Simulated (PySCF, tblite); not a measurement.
# C4H10P+: deprotonation, part 3 of 3

tblite 0.8.0 and PySCF 2.14.0. Atoms count from 0.

### Step 20. Single point (C₄H₉P, CP1(C)=CC1): wB97X-D3(BJ)/ma-def2-SVP

Geometry: PBE0-D3(BJ)/def2-SVP.

Job settings and geometry (Å):

```
{"job": {"kind": "sp", "xc": "wB97X", "basis": "ma-def2-SVP", "d3": "d3bj", "grid": 2}, "charge": 0, "multiplicity": 1}
C     -0.823189     1.550506     0.585565
P     -0.039356     0.065562    -0.146013
C     -1.402121    -1.046637    -0.604368
C      1.528181    -0.148656    -0.731090
C      1.434823    -0.447993     0.748953
H     -1.494317     1.286692     1.417737
H     -0.026062     2.210465     0.954746
H     -1.401433     2.091939    -0.178605
H     -0.963727    -2.003789    -0.914341
H     -2.090384    -1.197840     0.240245
H     -1.961421    -0.620624    -1.452004
H      2.199520     0.553828    -1.226410
H      1.516788    -1.497139     1.081374
H      1.786876     0.251947     1.535683
```

The log of the run:

```text
coarse grid: 11552 points
cycle   1  E = -498.8797639003  dE =  8.181e-01  |g| = 3.796e-01  |ddm| = 3.829e+00
cycle   2  E = -498.8940574715  dE = -1.429e-02  |g| = 3.432e-01  |ddm| = 1.290e+00
cycle   3  E = -498.9262364365  dE = -3.218e-02  |g| = 4.133e-02  |ddm| = 5.624e-01
cycle   4  E = -498.9268007621  dE = -5.643e-04  |g| = 1.480e-02  |ddm| = 1.063e-01
cycle   5  E = -498.9268694467  dE = -6.868e-05  |g| = 3.509e-03  |ddm| = 3.457e-02
cycle   6  E = -498.9268756697  dE = -6.223e-06  |g| = 1.049e-03  |ddm| = 1.728e-02
final grid: 105112 points
cycle   7  E = -498.9856917042  dE = -1.364e-05  |g| = 2.203e-03  |ddm| = 2.905e-02
cycle   8  E = -498.9856925632  dE = -8.589e-07  |g| = 1.562e-03  |ddm| = 5.579e-03
cycle   9  E = -498.9856931748  dE = -6.117e-07  |g| = 2.095e-04  |ddm| = 2.340e-03
cycle  10  E = -498.9856932002  dE = -2.539e-08  |g| = 1.526e-04  |ddm| = 1.065e-03
cycle  11  E = -498.9856932107  dE = -1.046e-08  |g| = 3.076e-05  |ddm| = 5.451e-04
cycle  12  E = -498.9856932127  dE = -1.987e-09  |g| = 1.083e-05  |ddm| = 4.270e-04
converged SCF energy = -498.9856932127
```

It took 11 s on 1 thread of Arm Neoverse N1, shared host; peak memory 0.59 GiB.

### Step 21. Single point (C4H9P, CP1(C)=CC1): wB97X-D3(BJ)/ma-def2-SVP in methanol

Geometry: PBE0-D3(BJ)/def2-SVP.

The job, as its differences from that of step 20:

```diff
@@ -1,2 +1,2 @@
-{"job": {"kind": "sp", "xc": "wB97X", "basis": "ma-def2-SVP", "d3": "d3bj", "grid": 2}, "charge": 0, "multiplicity": 1}
+{"job": {"kind": "sp", "xc": "wB97X", "basis": "ma-def2-SVP", "d3": "d3bj", "grid": 2, "solvent": "methanol"}, "charge": 0, "multiplicity": 1}
 C     -0.823189     1.550506     0.585565
```

The log of the run:

```text
final grid: 105112 points
cycle   1  E = -498.9976839226  dE = -2.169e-03  |g| = 3.365e-02  |ddm| = 3.633e-01
cycle   2  E = -498.9980477612  dE = -3.638e-04  |g| = 2.563e-02  |ddm| = 1.306e-01
cycle   3  E = -498.9982650132  dE = -2.173e-04  |g| = 6.368e-03  |ddm| = 5.101e-02
cycle   4  E = -498.9983198393  dE = -5.483e-05  |g| = 1.740e-03  |ddm| = 6.271e-02
cycle   5  E = -498.9983239019  dE = -4.063e-06  |g| = 6.486e-04  |ddm| = 1.775e-02
cycle   6  E = -498.9983244408  dE = -5.389e-07  |g| = 2.257e-04  |ddm| = 7.127e-03
cycle   7  E = -498.9983245108  dE = -7.006e-08  |g| = 7.305e-05  |ddm| = 2.739e-03
cycle   8  E = -498.9983245161  dE = -5.276e-09  |g| = 3.163e-05  |ddm| = 4.716e-04
converged SCF energy = -498.9983245161
```

Run time: 12 s. Hardware: 1 thread of Arm Neoverse N1, shared host; peak memory 0.71 GiB.

### Step 22. Single point (C₄H₉P, CP1(C)=CC1): wB97X-D3(BJ)/ma-def2-SVP in chloroform

Geometry: PBE0-D3(BJ)/def2-SVP.

The job, as its differences from that of step 21:

```diff
@@ -1,2 +1,2 @@
-{"job": {"kind": "sp", "xc": "wB97X", "basis": "ma-def2-SVP", "d3": "d3bj", "grid": 2, "solvent": "methanol"}, "charge": 0, "multiplicity": 1}
+{"job": {"kind": "sp", "xc": "wB97X", "basis": "ma-def2-SVP", "d3": "d3bj", "grid": 2, "solvent": "chloroform"}, "charge": 0, "multiplicity": 1}
 C     -0.823189     1.550506     0.585565
```

The log of the run:

```text
final grid: 105112 points
cycle   1  E = -498.9942643005  dE = -1.158e-03  |g| = 2.594e-02  |ddm| = 2.758e-01
cycle   2  E = -498.9944223429  dE = -1.580e-04  |g| = 2.100e-02  |ddm| = 8.655e-02
cycle   3  E = -498.9945568046  dE = -1.345e-04  |g| = 4.004e-03  |ddm| = 3.692e-02
cycle   4  E = -498.9945768954  dE = -2.009e-05  |g| = 1.201e-03  |ddm| = 3.389e-02
cycle   5  E = -498.9945787798  dE = -1.884e-06  |g| = 4.397e-04  |ddm| = 1.125e-02
cycle   6  E = -498.9945790109  dE = -2.311e-07  |g| = 1.630e-04  |ddm| = 4.156e-03
cycle   7  E = -498.9945790465  dE = -3.560e-08  |g| = 5.227e-05  |ddm| = 1.773e-03
cycle   8  E = -498.9945790494  dE = -2.923e-09  |g| = 2.354e-05  |ddm| = 3.151e-04
converged SCF energy = -498.9945790494
```

It took 12 s on 1 thread of Arm Neoverse N1, shared host; peak memory 0.71 GiB.

### Step 23. Deprotonation: wB97X-D3(BJ)/ma-def2-SVP

This step combines the energies above: geometries from PBE0-D3(BJ)/def2-SVP, zero-point and thermal terms from PBE0-D3(BJ)/def2-SVP.

Job settings and geometry (Å):

```
{"job": {"kind": "ac", "geom": {"xc": "PBE0", "basis": "def2-SVP", "d3": "d3bj", "grid": 1}, "hess": 1, "level": {"xc": "wB97X", "basis": "ma-def2-SVP", "d3": "d3bj", "solvents": ["methanol", "chloroform"]}}, "charge": 1, "multiplicity": 1}
C     -0.824334     1.661756     0.268681
P     -0.143997     0.027934    -0.012612
C     -1.328272    -1.258685    -0.404426
C      1.519426    -0.109355    -0.660439
C      1.369730    -0.425270     0.828578
H     -1.528593     1.627867     1.113317
H     -0.005303     2.356118     0.503757
H     -1.347997     2.006132    -0.635391
H     -0.790444    -2.201812    -0.576152
H     -2.027751    -1.384155     0.435540
H     -1.886247    -0.985374    -1.312231
H      1.719663    -0.942194    -1.343533
H      2.024620     0.821602    -0.940353
H      1.474205    -1.469300     1.144111
H      1.775349     0.295012     1.547690
```

Output (the driver's rows laid out field by field):

```text
deprotonation site by site, wB97X-D3(BJ)/ma-def2-SVP // PBE0-D3(BJ)/def2-SVP

row 1
  formula                 C4H9P
  charge                  0
  multiplicity            1
  smiles                  C=P1(C)CC1
  kept                    yes
  pieces                  1
  point_group             C1
  atom                    0
  element                 C
  electronic              1144.43
  enthalpy                1112.92
  free_energy             1079.83
  solution                methanol 1282.24, chloroform 1246.2
  share_gas               1.0
  share_solution          methanol 1.0, chloroform 1.0

row 2
  formula                 C4H9P
  charge                  0
  multiplicity            1
  smiles                  CP1(C)=CC1
  kept                    yes
  pieces                  1
  point_group             C1
  atom                    3
  element                 C
  electronic              1184.58
  enthalpy                1153.51
  free_energy             1118.82
  solution                methanol 1314.81, chloroform 1280.92
  share_gas               1.477e-07
  share_solution          methanol 1.968e-06, chloroform 8.266e-07
```

Wall time 27 min (1 thread of Arm Neoverse N1, shared host); peak memory 0.71 GiB.

Energy needed to remove a proton (kJ/mol, gas phase, 298 K for the thermal columns):

```tsv
site	product	electronic	enthalpy	free energy
C0	C=P1(C)CC1	1144.4	1112.9	1079.8
C3	CP1(C)=CC1	1184.6	1153.5	1118.8
```

Free energies in a continuum (kJ/mol, same sign; the bare proton is left unsolvated, so these are no solution acidities or basicities): chloroform: C0 1246.2, C3 1280.9; methanol: C0 1282.2, C3 1314.8.

### Step 24. Single point (C₄H₁₀P+): wB97X-D3(BJ)/aug-cc-pVDZ

Geometry: PBE0-D3(BJ)/def2-SVP.

The job, as its differences from that of step 23:

```diff
@@ -1,2 +1,2 @@
-{"job": {"kind": "ac", "geom": {"xc": "PBE0", "basis": "def2-SVP", "d3": "d3bj", "grid": 1}, "hess": 1, "level": {"xc": "wB97X", "basis": "ma-def2-SVP", "d3": "d3bj", "solvents": ["methanol", "chloroform"]}}, "charge": 1, "multiplicity": 1}
+{"job": {"kind": "sp", "xc": "wB97X", "basis": "aug-cc-pVDZ", "d3": "d3bj", "grid": 1, "scf": {"guess": "atom"}}, "charge": 1, "multiplicity": 1}
 C     -0.824334     1.661756     0.268681
```

The log of the run:

```text
final grid: 51856 points
cycle   1  E = -499.5334191726  dE =  2.217e+00  |g| = 7.325e-01  |ddm| = 1.010e+01
cycle   2  E = -499.6103236674  dE = -7.690e-02  |g| = 4.756e-01  |ddm| = 3.109e+00
cycle   3  E = -499.6675558858  dE = -5.723e-02  |g| = 5.851e-02  |ddm| = 1.132e+00
cycle   4  E = -499.6684826630  dE = -9.268e-04  |g| = 2.701e-02  |ddm| = 2.088e-01
cycle   5  E = -499.6686931426  dE = -2.105e-04  |g| = 2.478e-03  |ddm| = 7.423e-02
cycle   6  E = -499.6686960792  dE = -2.937e-06  |g| = 7.127e-04  |ddm| = 1.322e-02
cycle   7  E = -499.6686963091  dE = -2.299e-07  |g| = 2.441e-04  |ddm| = 2.899e-03
cycle   8  E = -499.6686963409  dE = -3.182e-08  |g| = 6.191e-05  |ddm| = 9.768e-04
cycle   9  E = -499.6686963440  dE = -3.027e-09  |g| = 1.301e-05  |ddm| = 3.637e-04
converged SCF energy = -499.6686963440
```

Wall time 15 s (1 thread of Arm Neoverse N1, shared host); peak memory 0.79 GiB.

### Step 25. Single point (C₄H₉P, C=P1(C)CC1): wB97X-D3(BJ)/aug-cc-pVDZ

Geometry: PBE0-D3(BJ)/def2-SVP.

Job settings and geometry (Å):

```
{"job": {"kind": "sp", "xc": "wB97X", "basis": "aug-cc-pVDZ", "d3": "d3bj", "grid": 1, "scf": {"guess": "atom"}}, "charge": 0, "multiplicity": 1}
C     -0.794353     1.614440     0.487327
P     -0.106586     0.179842    -0.011181
C     -1.263585    -1.186999    -0.291853
C      1.417130    -0.217851    -0.960588
C      1.479570    -0.396425     0.573184
H     -0.158592     2.328020     1.014649
H     -1.612495     2.011854    -0.119456
H     -0.732791    -2.094879    -0.607684
H     -1.836617    -1.371782     0.626806
H     -1.962461    -0.889903    -1.088000
H      1.497454    -1.120692    -1.577012
H      1.972323     0.637469    -1.359285
H      1.550863    -1.418623     0.959861
H      2.095187     0.312479     1.137515
```

The log of the run:

```text
final grid: 49384 points
cycle   1  E = -499.0221169392  dE =  2.029e+00  |g| = 8.961e-01  |ddm| = 9.913e+00
cycle   2  E = -499.1332313617  dE = -1.111e-01  |g| = 6.016e-01  |ddm| = 3.463e+00
cycle   3  E = -499.2291509537  dE = -9.592e-02  |g| = 4.251e-02  |ddm| = 1.334e+00
cycle   4  E = -499.2297076652  dE = -5.567e-04  |g| = 2.286e-02  |ddm| = 1.812e-01
cycle   5  E = -499.2298583494  dE = -1.507e-04  |g| = 3.490e-03  |ddm| = 6.303e-02
cycle   6  E = -499.2298628469  dE = -4.498e-06  |g| = 1.505e-03  |ddm| = 1.550e-02
cycle   7  E = -499.2298635746  dE = -7.277e-07  |g| = 3.616e-04  |ddm| = 4.426e-03
cycle   8  E = -499.2298636563  dE = -8.173e-08  |g| = 9.474e-05  |ddm| = 1.833e-03
cycle   9  E = -499.2298636681  dE = -1.173e-08  |g| = 3.799e-05  |ddm| = 8.367e-04
cycle  10  E = -499.2298636697  dE = -1.641e-09  |g| = 1.647e-05  |ddm| = 3.330e-04
converged SCF energy = -499.2298636697
```

Run time: 14 s. Hardware: 1 thread of Arm Neoverse N1, shared host; peak memory 0.81 GiB.

### Step 26. Single point (C₄H₉P, CP1(C)=CC1): wB97X-D3(BJ)/aug-cc-pVDZ

Geometry: PBE0-D3(BJ)/def2-SVP.

Job settings and geometry (Å):

```
{"job": {"kind": "sp", "xc": "wB97X", "basis": "aug-cc-pVDZ", "d3": "d3bj", "grid": 1, "scf": {"guess": "atom"}}, "charge": 0, "multiplicity": 1}
C     -0.823189     1.550506     0.585565
P     -0.039356     0.065562    -0.146013
C     -1.402121    -1.046637    -0.604368
C      1.528181    -0.148656    -0.731090
C      1.434823    -0.447993     0.748953
H     -1.494317     1.286692     1.417737
H     -0.026062     2.210465     0.954746
H     -1.401433     2.091939    -0.178605
H     -0.963727    -2.003789    -0.914341
H     -2.090384    -1.197840     0.240245
H     -1.961421    -0.620624    -1.452004
H      2.199520     0.553828    -1.226410
H      1.516788    -1.497139     1.081374
H      1.786876     0.251947     1.535683
```

The log of the run:

```text
final grid: 49384 points
cycle   1  E = -498.9755043835  dE =  2.023e+00  |g| = 9.453e-01  |ddm| = 9.354e+00
cycle   2  E = -499.0465031002  dE = -7.100e-02  |g| = 7.764e-01  |ddm| = 3.933e+00
cycle   3  E = -499.2114851354  dE = -1.650e-01  |g| = 1.151e-01  |ddm| = 1.828e+00
cycle   4  E = -499.2150348184  dE = -3.550e-03  |g| = 3.462e-02  |ddm| = 3.094e-01
cycle   5  E = -499.2154513592  dE = -4.165e-04  |g| = 3.997e-03  |ddm| = 1.318e-01
cycle   6  E = -499.2154633960  dE = -1.204e-05  |g| = 1.637e-03  |ddm| = 2.914e-02
cycle   7  E = -499.2154650620  dE = -1.666e-06  |g| = 6.636e-04  |ddm| = 7.739e-03
cycle   8  E = -499.2154654074  dE = -3.453e-07  |g| = 1.911e-04  |ddm| = 3.518e-03
cycle   9  E = -499.2154654458  dE = -3.849e-08  |g| = 7.344e-05  |ddm| = 1.354e-03
cycle  10  E = -499.2154654497  dE = -3.849e-09  |g| = 2.262e-05  |ddm| = 4.958e-04
converged SCF energy = -499.2154654497
```

It took 14 s on 1 thread of Arm Neoverse N1, shared host; peak memory 0.82 GiB.

### Step 27. Deprotonation: wB97X-D3(BJ)/aug-cc-pVDZ

This step combines the energies above: geometries from PBE0-D3(BJ)/def2-SVP, zero-point and thermal terms from PBE0-D3(BJ)/def2-SVP.

Job settings and geometry (Å):

```
{"job": {"kind": "ac", "geom": {"xc": "PBE0", "basis": "def2-SVP", "d3": "d3bj", "grid": 1}, "hess": 1, "level": {"xc": "wB97X", "basis": "aug-cc-pVDZ", "d3": "d3bj", "grid": 1, "scf": {"guess": "atom"}}}, "charge": 1, "multiplicity": 1}
C     -0.824334     1.661756     0.268681
P     -0.143997     0.027934    -0.012612
C     -1.328272    -1.258685    -0.404426
C      1.519426    -0.109355    -0.660439
C      1.369730    -0.425270     0.828578
H     -1.528593     1.627867     1.113317
H     -0.005303     2.356118     0.503757
H     -1.347997     2.006132    -0.635391
H     -0.790444    -2.201812    -0.576152
H     -2.027751    -1.384155     0.435540
H     -1.886247    -0.985374    -1.312231
H      1.719663    -0.942194    -1.343533
H      2.024620     0.821602    -0.940353
H      1.474205    -1.469300     1.144111
H      1.775349     0.295012     1.547690
```

Output (the driver's rows laid out field by field):

```text
deprotonation site by site, wB97X-D3(BJ)/aug-cc-pVDZ // PBE0-D3(BJ)/def2-SVP

row 1
  formula                 C4H9P
  charge                  0
  multiplicity            1
  smiles                  C=P1(C)CC1
  kept                    yes
  pieces                  1
  point_group             C1
  atom                    0
  element                 C
  electronic              1152.15
  enthalpy                1120.65
  free_energy             1087.56
  share_gas               1.0

row 2
  formula                 C4H9P
  charge                  0
  multiplicity            1
  smiles                  CP1(C)=CC1
  kept                    yes
  pieces                  1
  point_group             C1
  atom                    3
  element                 C
  electronic              1189.96
  enthalpy                1158.89
  free_energy             1124.2
  share_gas               3.81e-07
```

Run time: 43 s. Hardware: 1 thread of Arm Neoverse N1, shared host; peak memory 0.82 GiB.

Energy needed to remove a proton (kJ/mol, gas phase, 298 K for the thermal columns):

```tsv
site	product	electronic	enthalpy	free energy
C0	C=P1(C)CC1	1152.2	1120.7	1087.6
C3	CP1(C)=CC1	1190.0	1158.9	1124.2
```

### Step 28. Summary of results

This closing draws on all 3 parts.

```
                                          quantity                 value
         strongest single infrared mode (GFN2-xTB)  937 cm⁻¹, 108 km/mol
                      zero-point energy (GFN2-xTB)         79.1 kcal/mol
                                       point group                   C2v
              rotational constants (main isotopes)  4.87, 3.87, 2.71 GHz
ΔH of deprotonation, C0 (wB97X-D3(BJ)/ma-def2-SVP)         1112.9 kJ/mol
ΔH of deprotonation, C3 (wB97X-D3(BJ)/ma-def2-SVP)         1153.5 kJ/mol
ΔH of deprotonation, C0 (wB97X-D3(BJ)/aug-cc-pVDZ)         1120.7 kJ/mol
ΔH of deprotonation, C3 (wB97X-D3(BJ)/aug-cc-pVDZ)         1158.9 kJ/mol
```

**Reading.** All 39 modes are real, so the xTB geometry is a minimum. The strongest single mode, at 937 cm⁻¹, has its largest shares on P1, H12, H13 and H11 (the list is cut at 4 atoms). GFN2-xTB is a fitted tight-binding method: band positions and strengths are rough. Its intensities can rank the bands wrongly. Relaxing lowered the energy by 0.044 eV in 5 steps; the close pair that moved most is C0–P1, from 1.811 to 1.792 Å (PBE0/def2-SVP). At wB97X/ma-def2-SVP, counted by nearest atom on the grid, the HOMO lies on P1 32 %; C3, C4 about 18 % each, the LUMO on 4 H atoms about 14 % each; H6, H8 about 6 % each. At wB97X-D3(BJ)/ma-def2-SVP the ΔH of deprotonation runs from 1112.9 kJ/mol (C0) to 1153.5 kJ/mol (C3). At wB97X-D3(BJ)/aug-cc-pVDZ the ΔH of deprotonation runs from 1120.7 kJ/mol (C0) to 1158.9 kJ/mol (C3).
